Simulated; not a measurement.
Born–Oppenheimer molecular dynamics of H$_{8}$Si$_{2}$ (10 atoms, charge 0, multiplicity 1). It starts at the highest image of a converged band. Of that band: Beside the main top the profile has a ripple of under 15 meV (maxima at images 4, 7), which may be a very shallow well or noise. Neighbouring images differ by up to 2.6 eV, so the band resolves the path poorly. A vibrational analysis at the climbing image gives one clearly imaginary mode, 1587i cm⁻¹: a first-order saddle point.

Level of theory: RKS revPBE-D4/def2-SVP.

| Quantity | Value |
| --- | --- |
| ensemble | NVE (velocity Verlet) |
| time step | 0.5 fs |
| steps asked | 200 |
| starting velocities drawn for | 100 K |
| seed | 7379 |

First frame:

```xyz
10
Properties=species:S:1:pos:R:3
Si -0.097 -0.048 -0.014
H 0.392 -0.663 1.572
H 0.978 0.999 0.145
H -1.012 0.586 -1.091
H 0.199 -1.413 -0.572
Si -2.542 0.148 1.081
H -3.240 -0.646 0.012
H -3.084 -0.236 2.441
H -2.739 1.621 0.853
H -0.752 -0.349 1.461
```

Q: How far do the bonds stretch over the last three quarters of this one trajectory? (Pairs bonded in most of those frames.)

A: 
```csv
bond,mean (Å),spread (Å),shortest,longest
Si1–H3,1.515,0.013,1.49,1.54
Si1–H4,1.512,0.011,1.49,1.54
Si1–H5,1.511,0.011,1.49,1.53
Si1–Si6,2.397,0.187,2.13,2.70
H2–H10,0.780,0.067,0.68,0.88
Si6–H7,1.510,0.012,1.49,1.53
Si6–H8,1.519,0.036,1.46,1.58
Si6–H9,1.509,0.026,1.47,1.55
```

Mean temperature of the second half: 2166 K. The conserved energy stayed within 0.41 meV per atom of its start (net change 0.22 meV per atom), so the integration is sound. The kinetic energy rose, since the run started high on the potential surface and went downhill. It ends in pieces (H2 + H6Si2), so much of that is their flight and rotation, not heat. A run of 0.1 ps of so small a system gives no equilibrium averages. The orbitals stay closed-shell, which can raise the energy where a bond breaks towards radicals; this wasn't checked here.

Time of the run: 2.2 min on 1 thread of AMD EPYC 9R45 96-Core Processor (Zen 5), on a shared host, peak memory 0.17 GiB.
